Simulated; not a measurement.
**CH2N (quartet): B3LYP, wB97M-V, HSE06 over a scan of the angle C2–N1–H3, cc-pVDZ**

Aim: run CH2N (quartet) with these functionals over a scan of the angle C2–N1–H3, and hold them against the top wave-function level at the same points.

The runs use an electronic-structure code, Gaussian basis; cc-pVDZ, all electrons in the functionals.

Plan: B3LYP, wB97M-V, HSE06, at 71.3°; 89.0°; 101.7°; 110.2°; 120.4°; 142.5°; 160.1°; 180.0°.

## 1. The system

The geometry derives from a PBE0/def2-TZVP stationary point (not a proven minimum). One angle is set to the value named; bond lengths are kept.

4 atoms, charge 0, spin multiplicity 4.

Atoms are counted from 1 here; the program's logs count them from 0.

Bond lengths: N1–C2 1.434 Å, N1–H3 1.028 Å, C2–H4 1.090 Å. Angles: C2–N1–H3 110.2°, N1–C2–H4 121.0°.

No dispersion term is added; wB97M-V holds VV10 nonlocal correlation. B3LYP takes the VWN-RPA correlation. HSE06 is the plane-wave form.

The geometry shown and the zero of energy belong to the point 110.2°. The yardstick, UCCSDT(Q), and other wave-function levels (R restricted, U unrestricted, valence and pair active spaces) come from earlier runs.

## 2. B3LYP, 71.3°

in.yaml

```yaml
crystal:
  periodic: [false, false, false]
  atoms:
    - {symbol: N, position_ang: [0.024246, -0.349435, 0.605225]}
    - {symbol: C, position_ang: [0.055161, 0.330934, -0.656481]}
    - {symbol: H, position_ang: [-0.207645, 0.640334, 0.758695]}
    - {symbol: H, position_ang: [-0.786585, 0.272109, -1.346431]}
basis:
  gaussian: {orbitals: cc-pVDZ}
magnetization: {spin_polarized: true, initial_magnetization: 3}
hamiltonian: {xc: {name: B3LYP}}
```

Started as:

```bash
> dft run in.yaml --threads 1 --pin off --events-out ev --progress --plain --max-ram 2393MiB
```

Further steps of the session: B3LYP, 89.0°; B3LYP, 101.7°; B3LYP, 110.2°; B3LYP, 120.4°; B3LYP, 142.5°; B3LYP, 160.1°; B3LYP, 180.0°; wB97M-V, 71.3°; wB97M-V, 89.0°; wB97M-V, 101.7°; wB97M-V, 110.2°; wB97M-V, 120.4°; wB97M-V, 142.5°; wB97M-V, 160.1°; wB97M-V, 180.0°; HSE06, 71.3°; HSE06, 89.0°; HSE06, 101.7°; HSE06, 110.2°; HSE06, 120.4°; HSE06, 142.5°; HSE06, 160.1°; HSE06, 180.0°.

Q: Predict the results of all the runs planned. Wanted: span of the UCCSDT(Q) curve; largest miss, B3LYP; largest miss, wB97M-V; largest miss, HSE06.

**Answer**, as computed:

| quantity | value |
| --- | --- |
| span of the UCCSDT(Q) curve | 31.8 kcal/mol |
| largest miss, B3LYP | -3.8 kcal/mol (180.0°) |
| largest miss, wB97M-V | -2.5 kcal/mol (180.0°) |
| largest miss, HSE06 | -2.7 kcal/mol (180.0°) |

**Reading.** Of the functionals, wB97M-V stays nearest (at most 2.5 kcal/mol) and B3LYP strays most (3.8 kcal/mol, at 180.0°). Functionals and the yardstick converge differently with the basis, so part of each miss in cc-pVDZ is the basis.

Wall times with 4 atoms in the input: B3LYP/cc-pVDZ (8 runs), 0.69 to 1.2 s each; HSE06/cc-pVDZ (8 runs), 0.84 to 1.4 s each; wB97M-V/cc-pVDZ (8 runs), 2.8 to 7 s each; CCSDT(Q)/cc-pVDZ (8 runs), 19 to 34 s each. They ran on one thread of Arm Neoverse V1. This isn't a like-for-like benchmark. The hosts were shared, so the times are rough. The program was a development build.
